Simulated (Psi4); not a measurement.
# [SiPH4]− (SMILES [SiH2-]P): CAM-B3LYP/def2-SVPD

Aim: the energy change on altering one bond length of [SiPH4]− at CAM-B3LYP/def2-SVPD, from 2 runs. 

Program for the calculation: Psi4 1.11.

6 further runs of the same task are left out: 5 that didn't finish, 1 set aside as unsound or not needed.

## 1. Starting point

[SiPH4]−: 6 atoms, total charge -1, spin state singlet. SMILES: `[SiH2-]P`. The shape is that of a GFN2-xTB optimisation. This is one conformer, not always the lowest.

Bond lengths: Si1–P2 2.225 Å, Si1–H3 1.503 Å, Si1–H4 1.503 Å, P2–H5 1.375 Å, P2–H6 1.375 Å. Angles: Si1–P2–H5 94.0°, Si1–P2–H6 94.1°, P2–Si1–H3 96.4°, P2–Si1–H4 96.5°, H5–P2–H6 91.3°, H3–Si1–H4 96.7°.

## 2. Energy and gradient at CAM-B3LYP/def2-SVPD

job.json

```json
{
  "schema_name": "qcschema_input",
  "schema_version": 1,
  "molecule": {
    "schema_name": "qcschema_molecule",
    "schema_version": 2,
    "symbols": ["Si", "P", "H", "H", "H", "H"],
    "geometry": [0.67586055, -1.92723719, -0.25061548, -0.67128741, 2.02461478, 0.25057768, -0.73149409, -3.02467674, 1.95938143, -1.21335535, -2.66094225, -2.24095062, 0.76987442, 2.95825286, -1.70041336, 1.17040188, 2.62998854, 1.98202035],
    "molecular_charge": -1,
    "molecular_multiplicity": 1,
    "fix_symmetry": "c1",
    "fix_com": true,
    "fix_orientation": true
  },
  "driver": "gradient",
  "model": {
    "method": "cam-b3lyp",
    "basis": "def2-SVPD"
  },
  "keywords": {
    "puream": true,
    "e_convergence": 1e-09,
    "d_convergence": 1e-08,
    "scf_type": "pk",
    "dft_radial_points": 99,
    "dft_spherical_points": 590
  }
}
```

Run with:

```
$ psi4 --qcschema job.json -n 1 --memory 1600MB
```

stdout:

```text
[...]
  Running in c1 symmetry.
[...]
  Nuclear repulsion =   83.574544059838061
[...]
  Multiplicity = 1
[...]
  Nalpha       = 17
  Nbeta        = 17
[...]
    Number of basis functions: 80
[...]
   @RKS iter   1:  -632.95092433578623   -3.37633e-01   4.14949e-03 ADIIS/DIIS
[...]
   @RKS iter  11:  -633.04966751061249   -9.54969e-12   4.72402e-09 DIIS
[...]
    Orbital Energies [Eh]
    ---------------------
    Doubly Occupied:
       1A    -76.920992     2A    -65.936950     3A     -6.420661
       4A     -5.106881     5A     -4.588204     6A     -4.586021
       7A     -4.582847     8A     -3.470277     9A     -3.469117
      10A     -3.465717    11A     -0.537472    12A     -0.358680
      13A     -0.272944    14A     -0.180867    15A     -0.173550
      16A     -0.143044    17A     -0.028556
[...]
  @RKS Final Energy:  -633.04966751061249
   => Energetics <=
    Nuclear Repulsion Energy =             83.5745440598380611
    One-Electron Energy =               -1048.8045604991038999
    Two-Electron Energy =                 366.8805817882927727
    DFT Exchange-Correlation Energy =     -34.7002328596395344
    Empirical Dispersion Energy =           0.0000000000000000
    VV10 Nonlocal Energy =                  0.0000000000000000
    Total Energy =                       -633.0496675106126077
[...]
 Multipole Moments:
 ------------------------------------------------------------------------------------
     Multipole            Electronic (a.u.)      Nuclear  (a.u.)        Total (a.u.)
 ------------------------------------------------------------------------------------
 L = 1.  Multiply by 2.5417464519 to convert [e a0] to [Debye]
 Dipole X            :          0.3648239           -0.6118366           -0.2470127
 Dipole Y            :         -2.2800771            3.2905234            1.0104464
 Dipole Z            :         -0.1285741            0.2500863            0.1215122
 Magnitude           :                                                    1.0472738
[...]
  -Total Gradient:
     Atom            X                  Y                   Z
    ------   -----------------  -----------------  -----------------
       1       -0.027537139774     0.026060208603     0.005374238944
       2        0.036989576930    -0.010589866112    -0.004957401985
       3        0.008373349764     0.003276529613    -0.006865260957
       4        0.009791226229     0.002175979231     0.005263557282
       5       -0.011820092362    -0.012162372683     0.018871117392
       6       -0.015797186465    -0.008761034329    -0.017686289571
[...]
```

The result, in JSON:

```text
{
 "driver": "gradient",
 "model": {
  "method": "cam-b3lyp",
  "basis": "def2-SVPD"
 },
 "success": true,
 "return_result": [-0.0275371397737203, 0.02606020860301626, 0.005374238943640815, 0.03698957692965055, -0.010589866111844731, -0.004957401984555458, 0.008373349763914587, 0.003276529613498634, -0.006865260957113539, 0.009791226229286687, 0.002175979231438155, 0.005263557282202971, -0.01182009236197179, -0.01216237268349965, 0.018871117391967646, -0.01579718646486719, -0.008761034328866331, -0.017686289570516864],
 "properties": {
  "calcinfo_nbasis": 80,
  "calcinfo_nmo": 80,
  "calcinfo_nalpha": 17,
  "calcinfo_nbeta": 17,
  "calcinfo_natom": 6,
  "nuclear_repulsion_energy": 83.57454405983806,
  "return_energy": -633.0496675106125,
  "return_gradient": [-0.0275371397737203, 0.02606020860301626, 0.005374238943640815, 0.03698957692965055, -0.010589866111844731, -0.004957401984555458, 0.008373349763914587, 0.003276529613498634, -0.006865260957113539, 0.009791226229286687, 0.002175979231438155, 0.005263557282202971, -0.01182009236197179, -0.01216237268349965, 0.018871117391967646, -0.01579718646486719, -0.008761034328866331, -0.017686289570516864],
  "scf_one_electron_energy": -1048.804560499104,
  "scf_two_electron_energy": 366.8805817882928,
  "scf_xc_energy": -34.700232859639534,
  "scf_dipole_moment": [-0.24701272339749125, 1.0104463810000266, 0.1215121668725456],
  "scf_total_energy": -633.0496675106125,
  "scf_total_gradient": [-0.0275371397737203, 0.02606020860301626, 0.005374238943640815, 0.03698957692965055, -0.010589866111844731, -0.004957401984555458, 0.008373349763914587, 0.003276529613498634, -0.006865260957113539, 0.009791226229286687, 0.002175979231438155, 0.005263557282202971, -0.01182009236197179, -0.01216237268349965, 0.018871117391967646, -0.01579718646486719, -0.008761034328866331, -0.017686289570516864],
  "scf_iterations": 11
 }
}
```

It took 10 s on 1 thread of AMD EPYC 9R45 (Zen 5), shared host; peak memory 1 GiB.

## 3. The distorted shape: the energy at CAM-B3LYP/def2-SVPD

calc.inp

```
memory 1.6 GB

molecule system {
  -1 1
  Si     0.065287    -1.115952    -0.407482
  P     -0.647593     0.975278    -0.142262
  H     -0.679453    -1.696692     0.761998
  H     -0.934443    -1.504212    -1.460722
  H      0.115037     1.469338    -1.174682
  H      0.619350     1.391730     1.048840
  units angstrom
  symmetry c1
  no_reorient
  no_com
}

set basis def2-SVPD
set puream true
set e_convergence 1e-09
set d_convergence 1e-08
set scf_type pk
set dft_radial_points 99
set dft_spherical_points 590

energy_value, wavefunction = energy("cam-b3lyp", return_wfn=True)
oeprop(wavefunction, "QUADRUPOLE", "LOWDIN_CHARGES", "DIPOLE", title="CAM-B3LYP")
```

Run with:

```
$ psi4 -n 1 calc.inp calc.out
```

calc.out:

```text
[...]
  Running in c1 symmetry.
[...]
  Nuclear repulsion =   81.947885657956490
[...]
  Multiplicity = 1
[...]
  Nalpha       = 17
  Nbeta        = 17
[...]
    Number of basis functions: 80
[...]
   @RKS iter   1:  -632.91286207351686   -4.53987e-01   4.28097e-03 DIIS/ADIIS
[...]
   @RKS iter  12:  -633.02382876586387   -5.34328e-12   4.83782e-09 DIIS
[...]
    Orbital Energies [Eh]
    ---------------------
    Doubly Occupied:
       1A    -76.948026     2A    -65.939864     3A     -6.442531
       4A     -5.110058     5A     -4.610972     6A     -4.608054
       7A     -4.604312     8A     -3.473416     9A     -3.472248
      10A     -3.468873    11A     -0.522397    12A     -0.358263
      13A     -0.246750    14A     -0.182877    15A     -0.170997
      16A     -0.147320    17A     -0.031715
[...]
  @RKS Final Energy:  -633.02382876586387
   => Energetics <=
    Nuclear Repulsion Energy =             81.9478856579564905
    One-Electron Energy =               -1045.3506333092434488
    Two-Electron Energy =                 365.0133275663848167
    DFT Exchange-Correlation Energy =     -34.6344086809617906
    Empirical Dispersion Energy =           0.0000000000000000
    VV10 Nonlocal Energy =                  0.0000000000000000
    Total Energy =                       -633.0238287658639820
[...]
 Multipole Moments:
 ------------------------------------------------------------------------------------
     Multipole            Electronic (a.u.)      Nuclear  (a.u.)        Total (a.u.)
 ------------------------------------------------------------------------------------
 L = 1.  Multiply by 2.5417464519 to convert [e a0] to [Debye]
 Dipole X            :         18.4199443          -18.2913886            0.1285557
 Dipole Y            :          3.5664351           -2.5208833            1.0455518
 Dipole Z            :         16.7809035          -16.3711585            0.4097450
 Magnitude           :                                                    1.1303080
 L = 2.  Multiply by 1.3450342976 to convert [e a0^2] to [Debye ang]
 Quadrupole XX       :        -59.4462429           28.8613171          -30.5849257
 Quadrupole XY       :         27.1571739          -24.6558073            2.5013665
[...]
```

Run time: 8.4 s. Hardware: 1 thread of AMD EPYC 9R45 (Zen 5), shared host; peak memory 1 GiB.

## 4. What came out

At CAM-B3LYP/def2-SVPD:

| quantity | value |
| --- | --- |
| first shape: total energy | -633.04967 Eh |
| first shape: HOMO energy | -0.78 eV |
| first shape: LUMO energy | 5.51 eV |
| first shape: HOMO–LUMO gap (to an unbound level, set by the basis) | 6.28 eV |
| first shape: largest force on an atom | 1.995 eV/Å |
| distorted shape: total energy | -633.02383 Eh |
| distorted shape: HOMO energy | -0.86 eV |
| distorted shape: LUMO energy | 4.81 eV |
| distorted shape: HOMO–LUMO gap (to an unbound level, set by the basis) | 5.67 eV |
| energy change with the P2–H6 bond stretched from 1.375 to 1.788 Å | 0.703 eV |

**Reading.** With the P2–H6 bond stretched from 1.375 to 1.788 Å the energy rises by 0.70 eV (16.2 kcal/mol). The first shape isn't relaxed at this level, so the change isn't measured from a minimum. The largest force (first shape) is 1.99 eV/Å: the shape isn't a stationary point for this species at this level.
